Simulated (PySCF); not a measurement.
# C3H3NO (Isoxazole): the cost of one run

Computed with PySCF 2.14.0, with density-fitted response routines of our own, on a single molecule in the gas phase. Atoms count from 0, in the outputs and in this text.

## (1) The starting structure

8 atoms, charge 0, multiplicity 1; geometry from: MMFF94s.

Bonds of the start (Å): C0–C1 1.41, C1–N2 1.34, N2–O3 1.39, O3–C4 1.36, C4–C0 1.37, C0–H5 1.08, C1–H6 1.08, C4–H7 1.08.

## (2) Geometry optimisation at PBE0-D3(BJ)/def2-SVP

What the job is given:

```
{"job": {"xc": "PBE0", "basis": "def2-SVP", "d3": "d3bj", "grid": 1, "kind": "geom"}, "charge": 0, "multiplicity": 1}
C      0.015114     0.720582    -0.303177
C      1.087732    -0.122763     0.035382
N      0.671041    -1.289945     0.532315
O     -0.713946    -1.216981     0.522305
C     -1.094729    -0.014382     0.022382
H      0.045077     1.714600    -0.721537
H      2.149805     0.056262    -0.055734
H     -2.160094     0.152628    -0.031936
```

Launch:

```sh
OMP_NUM_THREADS=1 python probes_run.py task.json out
```

One launch serves the whole session: the jobs run in the order shown.

**Question.** How long does this first job take on 1 thread of Intel Xeon Platinum 8488C, shared host, and how much memory does it need?

About 26 s, with a peak of 0.36 GiB.
